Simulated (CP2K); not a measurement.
# PBE/DZVP-MOLOPT-SR-GTH (core potential) run of CH5NSi (SMILES C[Si]N)

What is the energy change on altering one bond length of CH5NSi at PBE/DZVP-MOLOPT-SR-GTH (core potential)? 

Program for the calculation: CP2K 2026.2.

2 further runs of the same task are left out: 2 set aside as unsound or not needed. Runs told in other sessions of the task aren't counted.

**1. The structure to begin with**

The species is CH5NSi (8 atoms), meant as a singlet with charge 0. As SMILES, `C[Si]N`. The coordinates come from a PBE0-D4/def2-TZVP relaxation. This is one conformer, not always the lowest.

Bond lengths: C1–Si2 1.904 Å, Si2–N3 1.709 Å, C1–H4 1.094 Å, C1–H5 1.094 Å, C1–H6 1.098 Å, N3–H7 1.008 Å, N3–H8 1.010 Å. Angles: C1–Si2–N3 98.7°, Si2–C1–H4 115.0°, Si2–C1–H5 110.7°, Si2–C1–H6 107.9°, Si2–N3–H7 121.7°, Si2–N3–H8 126.1°, H4–C1–H5 108.8°, H4–C1–H6 108.0°, H5–C1–H6 106.1°, H7–N3–H8 112.1°.

**2. A single-point energy at PBE/DZVP-MOLOPT-SR-GTH (core potential)**

qs.inp

```
&GLOBAL
   PROJECT_NAME qs
   RUN_TYPE ENERGY
   PRINT_LEVEL MEDIUM
&END
&FORCE_EVAL
   METHOD QUICKSTEP
   &DFT
      BASIS_SET_FILE_NAME BASIS_MOLOPT
      POTENTIAL_FILE_NAME GTH_POTENTIALS
      CHARGE 0
      MULTIPLICITY 1
      &QS
         METHOD GPW
         EPS_DEFAULT 1.0E-10
      &END
      &MGRID
         CUTOFF 400
         REL_CUTOFF 50
         NGRIDS 4
      &END
      &POISSON
         PERIODIC NONE
         POISSON_SOLVER MULTIPOLE
      &END
      &SCF
         SCF_GUESS ATOMIC
         EPS_SCF 1.0E-06
         MAX_SCF 30
         &OT ON
            MINIMIZER DIIS
            PRECONDITIONER FULL_ALL
         &END
         &OUTER_SCF
            EPS_SCF 1.0E-06
            MAX_SCF 10
         &END
      &END
      &XC
         &XC_FUNCTIONAL PBE
         &END
      &END
      &PRINT
         &MOMENTS
            PERIODIC F
            REFERENCE COM
            MAX_MOMENT 1
         &END
         &MO_CUBES
            NLUMO 5
            NHOMO -1
            WRITE_CUBE F
         &END
         &HIRSHFELD OFF
         &END
      &END
   &END
   &SUBSYS
      &CELL
         ABC [angstrom] 10.1 10.3 9.6
         PERIODIC NONE
      &END
      &COORD
         C     -0.660000     0.824700    -0.552100
         Si     0.963800     0.653800     0.427700
         N      0.932200    -1.034400     0.690700
         H     -1.026400    -0.101800    -1.004300
         H     -0.562500     1.583400    -1.334100
         H     -1.431400     1.195000     0.135900
         H      1.651200    -1.501900     1.220100
         H      0.225200    -1.675700     0.360300
      &END
      &TOPOLOGY
         &CENTER_COORDINATES
         &END
      &END
      &KIND C
         BASIS_SET DZVP-MOLOPT-SR-GTH-q4
         POTENTIAL GTH-PBE-q4
      &END
      &KIND Si
         BASIS_SET DZVP-MOLOPT-SR-GTH-q4
         POTENTIAL GTH-PBE-q4
      &END
      &KIND N
         BASIS_SET DZVP-MOLOPT-SR-GTH-q5
         POTENTIAL GTH-PBE-q5
      &END
      &KIND H
         BASIS_SET DZVP-MOLOPT-SR-GTH-q1
         POTENTIAL GTH-PBE-q1
      &END
   &END
&END
```

Started as:

```sh
$ OMP_NUM_THREADS=1 cp2k.psmp qs.inp > qs.out
```

The log of the run:

```text
CP2K| version string:                                       CP2K version 2026.2
[...]
 GLOBAL| Method name                                                        CP2K
[...]
 GLOBAL| Run type                                                         ENERGY
[...]
 DFT| Spin restricted Kohn-Sham (RKS) calculation                            RKS
 DFT| Multiplicity                                                             1
[...]
 DFT| Charge                                                                   0
[...]
 FUNCTIONAL| PBE:
 QS| Method:                                                                 GPW
[...]
 QS| Density cutoff [a.u.]:                                                200.0
[...]
 QS| Relative density cutoff [a.u.]:                                        25.0
[...]
                             - Atoms:                                          8
[...]
                             - Spherical basis functions:                     64
[...]
 Number of electrons:                                                         18
[...]
     1 OT DIIS     0.15E+00    0.8     0.24397305       -20.9942330853 -2.10E+01
[...]
    13 OT DIIS     0.15E+00    0.9     0.00000045       -22.5037825832 -2.86E-11
  *** SCF run converged in    13 steps ***
[...]
  Overlap energy of the core charge distribution:               0.00000102732287
  Self energy of the core charge distribution:                -55.49598898899858
  Core Hamiltonian energy:                                     16.29526082071732
  Hartree energy:                                              23.95778952267169
  Exchange-correlation energy:                                 -7.26084496486330
  Total energy:                                               -22.50378258315001
[...]
                     Mulliken Population Analysis
 #  Atom  Element  Kind  Atomic population                           Net charge
       1     C        1          4.414646                             -0.414646
       2     Si       2          3.771492                              0.228508
       3     N        3          5.271654                             -0.271654
       4     H        4          0.925161                              0.074839
       5     H        4          0.920007                              0.079993
       6     H        4          0.916874                              0.083126
       7     H        4          0.892050                              0.107950
       8     H        4          0.888116                              0.111884
 # Total charge                             18.000000                 -0.000000
[...]
  Dipole moment [Debye]
    X= -0.6543009E+00 Y= -0.1734897E+01 Z= -0.7126476E-01  Total=      1.8555472
[...]
 HOMO - LUMO gap [eV] :    2.965611
 ENERGY| Total FORCE_EVAL ( QS ) energy [hartree]            -22.503782583150006
[...]
```

Run time: 63 s. Hardware: 1 thread of AMD EPYC 9R45 (Zen 5), shared host; peak memory 0.83 GiB.

**3. The distorted shape, same level**

molecule.xyz

```xyz
8

C     -0.689251     0.597085    -0.317495
Si     0.934549     0.426185     0.662305
N      0.902949    -1.262015     0.925305
H     -1.055651    -0.329415    -0.769695
H     -0.562500     1.583400    -1.334100
H     -1.460651     0.967385     0.370505
H      1.621949    -1.729515     1.454705
H      0.195949    -1.903315     0.594905
```

mol.inp

```
&GLOBAL
  PROJECT mol
  RUN_TYPE ENERGY
  PRINT_LEVEL MEDIUM
&END GLOBAL

&FORCE_EVAL
  METHOD QUICKSTEP
  &DFT
    BASIS_SET_FILE_NAME BASIS_MOLOPT
    POTENTIAL_FILE_NAME GTH_POTENTIALS
    &QS
      METHOD GPW
      EPS_DEFAULT 1.0E-10
    &END QS
    &MGRID
      CUTOFF 400
      REL_CUTOFF 50
      NGRIDS 4
    &END MGRID
    &POISSON
      PERIODIC NONE
      POISSON_SOLVER MULTIPOLE
    &END POISSON
    &SCF
      SCF_GUESS ATOMIC
      EPS_SCF 1.0E-06
      MAX_SCF 150
      ADDED_MOS 3
      &DIAGONALIZATION
        ALGORITHM STANDARD
      &END DIAGONALIZATION
      &MIXING
        METHOD PULAY_MIXING
        ALPHA 0.4
        NBUFFER 8
      &END MIXING
    &END SCF
    &XC
      &XC_FUNCTIONAL PBE
      &END XC_FUNCTIONAL
    &END XC
    &PRINT
      &MOMENTS
        PERIODIC F
        REFERENCE COM
        MAX_MOMENT 1
      &END MOMENTS
      &MO ON
        ENERGIES T
        OCCUPATION_NUMBERS T
        NDIGITS 6
        &EACH
          QS_SCF 0
        &END EACH
        ADD_LAST NUMERIC
      &END MO
      &HIRSHFELD OFF
      &END HIRSHFELD
    &END PRINT
  &END DFT
  &SUBSYS
    &CELL
      ABC 10.1 10.5 9.8
      PERIODIC NONE
    &END CELL
    &TOPOLOGY
      COORD_FILE_NAME molecule.xyz
      COORD_FILE_FORMAT XYZ
      &CENTER_COORDINATES
      &END CENTER_COORDINATES
    &END TOPOLOGY
    &KIND C
      BASIS_SET DZVP-MOLOPT-SR-GTH-q4
      POTENTIAL GTH-PBE-q4
    &END KIND
    &KIND Si
      BASIS_SET DZVP-MOLOPT-SR-GTH-q4
      POTENTIAL GTH-PBE-q4
    &END KIND
    &KIND N
      BASIS_SET DZVP-MOLOPT-SR-GTH-q5
      POTENTIAL GTH-PBE-q5
    &END KIND
    &KIND H
      BASIS_SET DZVP-MOLOPT-SR-GTH-q1
      POTENTIAL GTH-PBE-q1
    &END KIND
  &END SUBSYS
&END FORCE_EVAL
```

Started as:

```sh
$ OMP_NUM_THREADS=1 cp2k.psmp -i mol.inp -o mol.out
```

The log of the run (excerpt; [...] marks lines left out):

```text
CP2K| version string:                                       CP2K version 2026.2
[...]
 GLOBAL| Method name                                                        CP2K
[...]
 GLOBAL| Run type                                                         ENERGY
[...]
 DFT| Spin restricted Kohn-Sham (RKS) calculation                            RKS
 DFT| Multiplicity                                                             1
[...]
 DFT| Charge                                                                   0
[...]
 FUNCTIONAL| PBE:
 QS| Method:                                                                 GPW
[...]
 QS| Density cutoff [a.u.]:                                                200.0
[...]
 QS| Relative density cutoff [a.u.]:                                        25.0
[...]
                             - Atoms:                                          8
[...]
                             - Spherical basis functions:                     64
[...]
 Number of electrons:                                                         18
[...]
     1 NoMix/Diag. 0.40E+00    0.9     0.84770246       -21.6974612723 -2.17E+01
[...]
    16 Pulay/Diag. 0.40E+00    1.0     0.00000100       -22.4670951920 -3.66E-06
  *** SCF run converged in    16 steps ***
[...]
  Overlap energy of the core charge distribution:               0.00000074573714
  Self energy of the core charge distribution:                -55.49598898899858
  Core Hamiltonian energy:                                     16.08852790836453
  Hartree energy:                                              24.12283570415445
  Exchange-correlation energy:                                 -7.18247056126568
  Total energy:                                               -22.46709519200814
[...]
                     Mulliken Population Analysis
 #  Atom  Element  Kind  Atomic population                           Net charge
       1     C        1          4.443047                             -0.443047
       2     Si       2          3.805943                              0.194057
       3     N        3          5.269807                             -0.269807
       4     H        4          0.933833                              0.066167
[...]
  Dipole moment [Debye]
    X= -0.6803738E+00 Y= -0.1699949E+01 Z= -0.1323146E+00  Total=      1.8358221
 ENERGY| Total FORCE_EVAL ( QS ) energy [hartree]            -22.467095192008138
[...]
```

It took 17 s on 1 thread of AMD EPYC 9R45 (Zen 5), shared host; peak memory 1.4 GiB.

**4. Outcome**

At PBE/DZVP-MOLOPT-SR-GTH (core potential):

| quantity | value |
| --- | --- |
| first shape: total energy | -22.50378 Eh |
| first shape: dipole moment | 1.86 D |
| first shape: HOMO energy | -4.62 eV |
| first shape: LUMO energy | -1.65 eV |
| first shape: HOMO–LUMO gap | 2.97 eV |
| distorted shape: total energy | -22.46710 Eh |
| distorted shape: dipole moment | 1.84 D |
| distorted shape: HOMO energy | -4.62 eV |
| distorted shape: LUMO energy | -1.65 eV |
| distorted shape: HOMO–LUMO gap | 2.97 eV |
| energy change with the C1–H5 bond stretched from 1.094 to 1.422 Å | 0.998 eV |

What this shows: With the C1–H5 bond stretched from 1.094 to 1.422 Å the energy rises by 1.00 eV (23.0 kcal/mol). The first shape isn't relaxed at this level, so the change isn't measured from a minimum.
